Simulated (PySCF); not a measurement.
Compound: C₅H₇N.
Atom-mapped SMILES: `[CH3:1][n:2]1[cH:3][cH:4][cH:5][cH:6]1` (hydrogens: H7, H8, H9 on C1; H10 on C3; H11 on C4; H12 on C5; H13 on C6)

Method used: core-valence-separated Tamm–Dancoff BHandHLYP/aug-pcX-1 (pcseg-1 on H) in PySCF, non-relativistic, gas phase, PBE0-D3(BJ)/def2-SVP geometry. Absolute energies from this functional tend to lie a few eV below measured edges; no shift was applied.

Q: Give energies, oscillator strengths and core holes at the N K edge.

A: 
```csv
E (eV),f,core hole on,main final orbital,polarisation
400.03,0.0395,N2,LUMO+2 (39 %),normal to the local trigonal plane
402.20,0.0019,N2,LUMO (90 %),in the local trigonal plane
402.60,0.0134,N2,LUMO+1 (43 %),in the local trigonal plane
402.96,0.0000,N2,LUMO+3 (89 %),–
403.35,0.0005,N2,LUMO+6 (56 %),–
403.39,0.0016,N2,"LUMO+7/LUMO+8 (2 roots, f summed)",mixed
```

The first line with a tenth or more of the strongest one's intensity is at 400.03 eV (f = 0.040), with the hole on N2 (pyrrole-type nitrogen), polarised normal to the local trigonal plane: a 1s→π* resonance. It is also the strongest listed.

Q: Give energies, oscillator strengths and core holes at the C K edge.

A: 
```tsv
E (eV)	f	core hole on	main final orbital
283.81	0.1130	C4/C5	spread (2 roots, f summed)
284.25	0.1212	C3/C6	spread (2 roots, f summed)
285.53	0.0284	C4/C5	LUMO+1 (2 roots, f summed)
286.04	0.0031	C4/C5	LUMO+2 (36 %)
286.07	0.0041	C4/C5	LUMO+2 (36 %)
286.24	0.0360	C3/C6	spread (2 roots, f summed)
286.39	0.0008	C4/C5	LUMO (2 roots, f summed)
286.50	0.0124	C1	LUMO (82 %)
286.66	0.0004	C4/C5	LUMO+3 (2 roots, f summed)
286.98	0.0275	C1	LUMO+2 (58 %)
286.98	0.0031	C4/C5	LUMO+6 (2 roots, f summed)
287.07	0.0019	C4/C5	LUMO+5 (2 roots, f summed)
```

The first line with a tenth or more of the strongest one's intensity is at 283.81 eV (f = 0.113, sum of 2), with the hole on C4/C5 (aromatic CH carbon). The strongest listed is at 284.25 eV (f = 0.121, sum of 2; C3/C6).

Roots within 0.03 eV whose holes lie on the same, on equivalent or on shared atoms are summed into one line, and the highest roots are left out, as the search may have cut off their partners. Final orbitals are the ground state's empty Kohn–Sham orbitals. A dash: too weak, shared between unlike atoms, or no plane or axis to refer to.

Q: What is the summed oscillator strength of the listed N K lines, and their intensity-weighted mean energy?

A: Σf = 0.057 over 6 lines from 400.03 to 403.39 eV; the weighted mean is 400.83 eV. The strongest line holds 69 % of the sum.

Only the lowest roots of each edge were sought.

The PySCF run behind this (13 atoms in its input) took 16 s of wall time on one thread of Arm Neoverse V1, with a peak memory of 0.92 GiB. The host was shared with other jobs, which can slow a run.
